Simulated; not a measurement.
Job for the program: R-wB97M-V/def2-TZVPPD on C2H2 (SMILES C#C). Files ending in .json are basis or fitting sets from the Basis Set Exchange.

Input:
```yaml
crystal:
  periodic: [false, false, false]
  atoms:
    - {symbol: C, position_ang: [-0.13296582, -0.10574667, 0.11218648]}
    - {symbol: C, position_ang: [0.35732020, 0.38157968, -0.86583565]}
    - {symbol: H, position_ang: [-0.55975168, -0.53367843, 0.98988141]}
    - {symbol: H, position_ang: [0.78737977, 0.81099856, -1.73748790]}
basis:
  gaussian:
    orbitals: def2-TZVPPD.json
hamiltonian:
  xc: {name: wB97M-V}
scf: {lower_state_search: off}
```

Output:

```
WARN dft: RAYON_NUM_THREADS=1 ignored (pool sized by the plan → 1); use --threads N
Functional definition: wB97M-V
these checks for a lower state are left out or cut short: stability, starts, cluster_reference, orbital_swaps, neighbouring_geometries, increment
integrals: 0.02 GiB planned
466 factors; their error is unknown
integrals: 0.06 GiB planned
146 factors; integrals over basis functions are off by at most 4.0e-5 eV
mean field: 0.31 GiB planned
mean field evaluation 1: about -2101.8125 eV, gradient 3.2e1 eV
mean field evaluation 2: about -2103.2986 eV, gradient 1.9e1 eV
mean field evaluation 4: about -2104.1353 eV, gradient 1.1e-1 eV
mean field evaluation 8: about -2104.1316 eV, gradient 4.1e-1 eV
mean field evaluation 16: about -2104.1318 eV, gradient 2.9e-6 eV
mean field -2104.13182115 eV, -77.3254181954 hartree, gradient 2.9e-6 eV, S^2 0.000000; 0 other end points of the search recorded, 0 dependent functions left out
reference -2104.13185408 eV, -77.3254194058 hartree; 7, 7 occupied and 101, 101 virtual orbitals, 466 factors
Total energy: -2104.13185408 eV, -77.3254194058 hartree
Checks for a lower state left out: stability, starts, cluster_reference, orbital_swaps, neighbouring_geometries, increment
```

The calculation finished and met its thresholds.

Cost: very roughly 1.9 core-seconds.
